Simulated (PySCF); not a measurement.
# CH₈BN: core binding energies at several levels of theory, part 2 of 2

PySCF 2.14.0. Atoms count from 0. The steps go on from the part before.

## 8. Core-electron binding energies: SCAN, X2C

The job: settings as JSON, then the geometry in Å.

```
{"job": {"kind": "xps", "basis": "pcX-1"}, "charge": 0, "multiplicity": 1}
C      1.141853     0.636360    -0.073855
B      0.194491    -0.658903     0.066549
N     -1.348502    -0.119490     0.258341
H      2.186478     0.316605    -0.220189
H      0.893785     1.275997    -0.942007
H      1.143551     1.285748     0.821831
H      0.400257    -1.332092     1.074890
H      0.138317    -1.357377    -0.944070
H     -2.001314    -0.898246     0.345442
H     -1.433010     0.460954     1.094308
H     -1.636790     0.445747    -0.541706
```

Level: delta-SCF UKS SCAN, pcX-1 on the ionised atom, pcseg-1 elsewhere, spin-free X2C.

What it wrote:

```text
ground state, core basis on atom 0 (C), 92 functions
  cycle   1  E = -122.40651148  |g| = 5.23e-01
  cycle   2  E = -122.35932464  |g| = 6.81e-01
  cycle   3  E = -122.49035232  |g| = 5.05e-02
  cycle   4  E = -122.49098004  |g| = 1.93e-02
  cycle   5  E = -122.49107997  |g| = 5.66e-03
  cycle   6  E = -122.49108600  |g| = 1.88e-03
  cycle   7  E = -122.49108722  |g| = 7.62e-04
  cycle   8  E = -122.49108699  |g| = 1.04e-04
  E(ground) = -122.49585307 Eh
hole in C 1s of atom 0
  cycle   1  E = -111.31388400  |g| = 1.50e+00
  cycle   2  E = -110.86653015  |g| = 1.64e+00
  cycle   3  E = -111.83525848  |g| = 2.91e-01
  cycle   4  E = -111.86626198  |g| = 4.63e-02
  cycle   5  E = -111.86671474  |g| = 3.24e-02
  cycle   6  E = -111.86717230  |g| = 4.17e-03
  cycle   7  E = -111.86718489  |g| = 1.37e-03
  cycle   8  E = -111.86718703  |g| = 6.37e-04
  cycle   9  E = -111.86718687  |g| = 2.95e-04
  E(ion) = -111.87153198 Eh   <S^2> = 0.7665   hole on atom = 1.000   binding energy = 289.103 eV
ground state, core basis on atom 1 (B), 92 functions
  cycle   1  E = -122.48952183  |g| = 3.53e-02
  cycle   2  E = -122.48933553  |g| = 3.91e-02
  cycle   3  E = -122.48975677  |g| = 4.93e-03
  cycle   4  E = -122.48976255  |g| = 6.97e-04
  cycle   5  E = -122.48976326  |g| = 4.05e-04
  E(ground) = -122.49631182 Eh
hole in B 1s of atom 1
  cycle   1  E = -114.95609133  |g| = 1.17e+00
  cycle   2  E = -114.54345081  |g| = 1.35e+00
  cycle   3  E = -115.32952910  |g| = 2.54e-01
  cycle   4  E = -115.35674056  |g| = 1.21e-01
  cycle   5  E = -115.36289391  |g| = 2.47e-02
  cycle   6  E = -115.36313963  |g| = 6.93e-03
  cycle   7  E = -115.36316150  |g| = 4.83e-03
  cycle   8  E = -115.36317617  |g| = 1.35e-03
  cycle   9  E = -115.36317810  |g| = 5.55e-04
  cycle  10  E = -115.36317827  |g| = 1.27e-04
  E(ion) = -115.37134271 Eh   <S^2> = 0.7697   hole on atom = 1.000   binding energy = 193.880 eV
ground state, core basis on atom 2 (N), 92 functions
  cycle   1  E = -122.49141131  |g| = 3.43e-02
  cycle   2  E = -122.49118966  |g| = 4.52e-02
  cycle   3  E = -122.49159022  |g| = 3.85e-03
  cycle   4  E = -122.49159296  |g| = 1.51e-03
  cycle   5  E = -122.49159458  |g| = 1.42e-04
  E(ground) = -122.49434509 Eh
hole in N 1s of atom 2
  cycle   1  E = -106.82783252  |g| = 1.85e+00
  cycle   2  E = -106.23247314  |g| = 1.99e+00
  cycle   3  E = -107.43959891  |g| = 3.90e-01
  cycle   4  E = -107.48617232  |g| = 1.28e-01
  cycle   5  E = -107.49435402  |g| = 4.26e-02
  cycle   6  E = -107.49529910  |g| = 6.54e-03
  cycle   7  E = -107.49532418  |g| = 2.29e-03
  cycle   8  E = -107.49532789  |g| = 9.42e-04
  cycle   9  E = -107.49532863  |g| = 3.29e-04
  E(ion) = -107.49810973 Eh   <S^2> = 0.7643   hole on atom = 1.000   binding energy = 408.068 eV
```

Wall time 8.9 s (1 thread of Arm Neoverse V2, shared host); peak memory 0.38 GiB.

Binding energies by hole, beside the orbital energy of the ground state; the difference holds orbital relaxation and, for a density functional, its self-interaction error:

| hole | stands for | environment | ΔSCF (eV) | −ε (eV) | ⟨S²⟩ |
| --- | --- | --- | --- | --- | --- |
| C1s on C0 | C0 | methyl carbon bonded to B | 289.10 | 271.8 | 0.767 |
| B1s on B1 | B1 | boron bonded to C, N, 2 H | 193.88 | 178.0 | 0.770 |
| N1s on N2 | N2 | donor nitrogen of a Lewis adduct | 408.07 | 388.1 | 0.764 |

## 9. X-ray photoelectron lines: SCAN, X2C

The job, as its differences from that of step 8:

```diff
@@ -1,2 +1,2 @@
-{"job": {"kind": "xps", "basis": "pcX-1"}, "charge": 0, "multiplicity": 1}
+{"job": {"kind": "xps", "basis": "def2-TZVP"}, "charge": 0, "multiplicity": 1}
 C      1.141853     0.636360    -0.073855
```

With the program's defaults for keys left out, this is: delta-SCF UKS SCAN, def2-TZVP on the ionised atom, pcseg-1 elsewhere, spin-free X2C.

What it wrote:

```text
ground state, core basis on atom 0 (C), 99 functions
  cycle   1  E = -122.41956521  |g| = 5.35e-01
  cycle   2  E = -122.36209791  |g| = 7.11e-01
  cycle   3  E = -122.50730245  |g| = 4.90e-02
  cycle   4  E = -122.50793204  |g| = 1.89e-02
  cycle   5  E = -122.50802960  |g| = 5.49e-03
  cycle   6  E = -122.50803727  |g| = 1.76e-03
  cycle   7  E = -122.50803784  |g| = 7.19e-04
  cycle   8  E = -122.50803831  |g| = 1.48e-04
  E(ground) = -122.51322936 Eh
hole in C 1s of atom 0
  cycle   1  E = -111.32868051  |g| = 1.46e+00
  cycle   2  E = -110.91375370  |g| = 1.50e+00
  cycle   3  E = -111.82350837  |g| = 3.28e-01
  cycle   4  E = -111.86827439  |g| = 4.64e-02
  cycle   5  E = -111.86895382  |g| = 2.67e-02
  cycle   6  E = -111.86927079  |g| = 4.39e-03
  cycle   7  E = -111.86928405  |g| = 1.62e-03
  cycle   8  E = -111.86928706  |g| = 7.34e-04
  cycle   9  E = -111.86928730  |g| = 3.20e-04
  E(ion) = -111.87376644 Eh   <S^2> = 0.7653   hole on atom = 1.000   binding energy = 289.515 eV
ground state, core basis on atom 1 (B), 99 functions
  cycle   1  E = -122.50263755  |g| = 3.06e-02
  cycle   2  E = -122.50255272  |g| = 3.07e-02
  cycle   3  E = -122.50281583  |g| = 5.06e-03
  cycle   4  E = -122.50282267  |g| = 1.24e-03
  cycle   5  E = -122.50282316  |g| = 2.03e-04
  E(ground) = -122.50934277 Eh
hole in B 1s of atom 1
  cycle   1  E = -114.96564777  |g| = 1.15e+00
  cycle   2  E = -114.58579491  |g| = 1.24e+00
  cycle   3  E = -115.31942836  |g| = 2.79e-01
  cycle   4  E = -115.35701493  |g| = 1.08e-01
  cycle   5  E = -115.36187827  |g| = 2.48e-02
  cycle   6  E = -115.36215414  |g| = 5.75e-03
  cycle   7  E = -115.36217635  |g| = 3.65e-03
  cycle   8  E = -115.36218645  |g| = 1.38e-03
  cycle   9  E = -115.36218864  |g| = 5.86e-04
  cycle  10  E = -115.36218887  |g| = 1.24e-04
  E(ion) = -115.37091786 Eh   <S^2> = 0.7669   hole on atom = 1.000   binding energy = 194.246 eV
ground state, core basis on atom 2 (N), 99 functions
  cycle   1  E = -122.52023691  |g| = 1.28e-02
  cycle   2  E = -122.52023301  |g| = 1.08e-02
  cycle   3  E = -122.52025803  |g| = 4.06e-03
  cycle   4  E = -122.52026075  |g| = 9.41e-04
  cycle   5  E = -122.52026289  |g| = 1.26e-04
  E(ground) = -122.52351220 Eh
hole in N 1s of atom 2
  cycle   1  E = -106.85723204  |g| = 1.79e+00
  cycle   2  E = -106.27867340  |g| = 1.83e+00
  cycle   3  E = -107.43483090  |g| = 4.35e-01
  cycle   4  E = -107.50066234  |g| = 1.27e-01
  cycle   5  E = -107.50884819  |g| = 4.10e-02
  cycle   6  E = -107.50972272  |g| = 6.14e-03
  cycle   7  E = -107.50974601  |g| = 2.36e-03
  cycle   8  E = -107.50975085  |g| = 8.87e-04
  cycle   9  E = -107.50975176  |g| = 3.24e-04
  E(ion) = -107.51249488 Eh   <S^2> = 0.7635   hole on atom = 1.000   binding energy = 408.471 eV
```

Wall time 10 s (1 thread of Arm Neoverse V2, shared host); peak memory 0.38 GiB.

Binding energies by hole, beside the orbital energy of the ground state; the difference holds orbital relaxation and, for a density functional, its self-interaction error:

| hole | stands for | environment | ΔSCF (eV) | −ε (eV) | ⟨S²⟩ |
| --- | --- | --- | --- | --- | --- |
| C1s on C0 | C0 | methyl carbon bonded to B | 289.51 | 271.8 | 0.765 |
| B1s on B1 | B1 | boron bonded to C, N, 2 H | 194.25 | 178.1 | 0.767 |
| N1s on N2 | N2 | donor nitrogen of a Lewis adduct | 408.47 | 388.0 | 0.763 |

## 10. Core holes by ΔSCF: SCAN, non-relativistic

The job, as its differences from that of step 9:

```diff
@@ -1,2 +1,2 @@
-{"job": {"kind": "xps", "basis": "def2-TZVP"}, "charge": 0, "multiplicity": 1}
+{"job": {"kind": "xps", "x2c": false}, "charge": 0, "multiplicity": 1}
 C      1.141853     0.636360    -0.073855
```

Method: delta-SCF UKS SCAN, pcX-2 on the ionised atom, pcseg-1 elsewhere, non-relativistic.

What it wrote:

```text
ground state, core basis on atom 0 (C), 113 functions
  cycle   1  E = -122.37203663  |g| = 5.35e-01
  cycle   2  E = -122.31594879  |g| = 7.10e-01
  cycle   3  E = -122.45900806  |g| = 5.22e-02
  cycle   4  E = -122.45965760  |g| = 2.01e-02
  cycle   5  E = -122.45976426  |g| = 5.98e-03
  cycle   6  E = -122.45977368  |g| = 2.00e-03
  cycle   7  E = -122.45977354  |g| = 7.66e-04
  cycle   8  E = -122.45977408  |g| = 1.52e-04
  E(ground) = -122.46453102 Eh
hole in C 1s of atom 0
  cycle   1  E = -111.28265159  |g| = 1.50e+00
  cycle   2  E = -110.81959058  |g| = 1.67e+00
  cycle   3  E = -111.80916766  |g| = 2.83e-01
  cycle   4  E = -111.83842334  |g| = 5.32e-02
  cycle   5  E = -111.83901990  |g| = 3.12e-02
  cycle   6  E = -111.83941866  |g| = 7.20e-03
  cycle   7  E = -111.83944595  |g| = 1.65e-03
  cycle   8  E = -111.83944792  |g| = 7.33e-04
  cycle   9  E = -111.83944783  |g| = 3.82e-04
  E(ion) = -111.84386579 Eh   <S^2> = 0.7669   hole on atom = 1.000   binding energy = 289.003 eV
ground state, core basis on atom 1 (B), 113 functions
  cycle   1  E = -122.45357929  |g| = 3.97e-02
  cycle   2  E = -122.45351139  |g| = 2.74e-02
  cycle   3  E = -122.45369205  |g| = 1.12e-02
  cycle   4  E = -122.45372691  |g| = 1.78e-03
  cycle   5  E = -122.45372722  |g| = 2.84e-04
  E(ground) = -122.46051551 Eh
hole in B 1s of atom 1
  cycle   1  E = -114.91910206  |g| = 1.17e+00
  cycle   2  E = -114.47849526  |g| = 1.38e+00
  cycle   3  E = -115.29625662  |g| = 2.54e-01
  cycle   4  E = -115.32256760  |g| = 1.22e-01
  cycle   5  E = -115.32876232  |g| = 2.56e-02
  cycle   6  E = -115.32902702  |g| = 7.14e-03
  cycle   7  E = -115.32904982  |g| = 4.72e-03
  cycle   8  E = -115.32906397  |g| = 1.41e-03
  cycle   9  E = -115.32906623  |g| = 5.90e-04
  cycle  10  E = -115.32906654  |g| = 1.49e-04
  E(ion) = -115.33711950 Eh   <S^2> = 0.7703   hole on atom = 1.000   binding energy = 193.837 eV
ground state, core basis on atom 2 (N), 113 functions
  cycle   1  E = -122.47257770  |g| = 4.47e-02
  cycle   2  E = -122.47257448  |g| = 1.05e-02
  cycle   3  E = -122.47256520  |g| = 1.24e-02
  cycle   4  E = -122.47260097  |g| = 1.32e-03
  cycle   5  E = -122.47260114  |g| = 1.29e-04
  E(ground) = -122.47537435 Eh
hole in N 1s of atom 2
  cycle   1  E = -106.81471070  |g| = 1.85e+00
  cycle   2  E = -106.19166239  |g| = 2.02e+00
  cycle   3  E = -107.43161244  |g| = 3.84e-01
  cycle   4  E = -107.47603124  |g| = 1.35e-01
  cycle   5  E = -107.48520802  |g| = 4.28e-02
  cycle   6  E = -107.48613837  |g| = 6.94e-03
  cycle   7  E = -107.48616668  |g| = 2.64e-03
  cycle   8  E = -107.48617126  |g| = 9.97e-04
  cycle   9  E = -107.48617227  |g| = 4.02e-04
  E(ion) = -107.48875141 Eh   <S^2> = 0.7648   hole on atom = 1.000   binding energy = 407.807 eV
```

Wall time 11 s (1 thread of Arm Neoverse V2, shared host); peak memory 0.38 GiB.

The holes in one table. −ε is the ground-state orbital energy:

| hole | stands for | environment | ΔSCF (eV) | −ε (eV) | ⟨S²⟩ |
| --- | --- | --- | --- | --- | --- |
| C1s on C0 | C0 | methyl carbon bonded to B | 289.00 | 271.8 | 0.767 |
| B1s on B1 | B1 | boron bonded to C, N, 2 H | 193.84 | 178.1 | 0.770 |
| N1s on N2 | N2 | donor nitrogen of a Lewis adduct | 407.81 | 388.0 | 0.765 |

## 11. What came out

The summary covers parts 1 to 2.

| quantity | value |
| --- | --- |
| point group | Cs |
| rotational constants (main isotopes) | 25.91, 7.56, 6.63 GHz |
| C1s binding energies, SCAN/pcX-2 | C0 289.11 eV |
| B1s binding energies, SCAN/pcX-2 | B1 193.88 eV |
| N1s binding energies, SCAN/pcX-2 | N2 408.02 eV |
| C1s binding energies, B3LYP/pcX-2 | C0 289.21 eV |
| B1s binding energies, B3LYP/pcX-2 | B1 194.18 eV |
| N1s binding energies, B3LYP/pcX-2 | N2 407.95 eV |
| C1s binding energies, PBE0/pcX-2 | C0 288.64 eV |
| B1s binding energies, PBE0/pcX-2 | B1 193.47 eV |
| N1s binding energies, PBE0/pcX-2 | N2 407.46 eV |
| C1s binding energies, PBE/pcX-2 | C0 288.32 eV |
| B1s binding energies, PBE/pcX-2 | B1 193.15 eV |
| N1s binding energies, PBE/pcX-2 | N2 407.09 eV |
| C1s binding energies, HF/pcX-2 | C0 288.90 eV |
| B1s binding energies, HF/pcX-2 | B1 193.77 eV |
| N1s binding energies, HF/pcX-2 | N2 407.75 eV |
| C1s binding energies, SCAN/pcX-1 | C0 289.10 eV |
| B1s binding energies, SCAN/pcX-1 | B1 193.88 eV |
| N1s binding energies, SCAN/pcX-1 | N2 408.07 eV |
| C1s binding energies, SCAN/def2-TZVP | C0 289.51 eV |
| B1s binding energies, SCAN/def2-TZVP | B1 194.25 eV |
| N1s binding energies, SCAN/def2-TZVP | N2 408.47 eV |
| C1s binding energies, SCAN/pcX-2, non-relativistic | C0 289.00 eV |
| B1s binding energies, SCAN/pcX-2, non-relativistic | B1 193.84 eV |
| N1s binding energies, SCAN/pcX-2, non-relativistic | N2 407.81 eV |

Single values in the summary come from the first run of each kind that ended normally (SCAN/pcX-2), which need not be the best level. The optimisation took 4 steps and gained 0.110 eV; among the close pairs (by a distance rule), B1–H7 changed most, from 1.186 to 1.230 Å. No frequency check was run at this level, so the end point may be a saddle.
